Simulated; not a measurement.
C2H5O (SMILES [CH2-]CO), charge -1, singlet, at the geometry of the source list (a gas-phase anion, which may not be bound at this level); the program with R2SCAN/6-311G**.

Input for the program:
Input:
```yaml
crystal:
  periodic: [false, false, false]
  atoms:
    - {symbol: C, position_ang: [1.12145800, -0.48206800, 0.00000000]}
    - {symbol: C, position_ang: [-0.04672300, 0.47777600, 0.00000000]}
    - {symbol: O, position_ang: [-1.23680600, -0.30935500, 0.00000000]}
    - {symbol: H, position_ang: [-1.99334600, 0.29984000, 0.00000000]}
    - {symbol: H, position_ang: [-0.00416600, 1.12582200, 0.88693300]}
    - {symbol: H, position_ang: [-0.00416600, 1.12582200, -0.88693300]}
    - {symbol: H, position_ang: [1.08187600, -1.11892000, 0.88588100]}
    - {symbol: H, position_ang: [1.08187600, -1.11892000, -0.88588100]}
basis:
  gaussian:
    orbitals: 6-311G__.json
hamiltonian:
  xc: r2scan
total_charge: -1
```
The basis file holds 6-311G** in the JSON format of the Basis Set Exchange.

Output, abridged:

```
Functional definition: r2SCAN
673 factors; their error is unknown
mean field evaluation 1: about -4194.0379 eV, gradient 4.2e1 eV
mean field evaluation 2: about -4158.4035 eV, gradient 9.4e1 eV
mean field evaluation 4: about -4198.5040 eV, gradient 1.1e1 eV
mean field evaluation 8: about -4198.8130 eV, gradient 2.7e-1 eV
mean field evaluation 16: about -4198.7812 eV, gradient 1.2e-4 eV
mean field -4198.78123058 eV, -154.3023641878 hartree, gradient 3.8e-5 eV, S^2 0.000000; 0 other end points of the search recorded, 0 dependent functions left out
reference -4198.78124081 eV, -154.3023645635 hartree; 13, 13 occupied and 71, 71 virtual orbitals, 673 factors
Total energy: -4198.78124081 eV, -154.3023645635 hartree
```
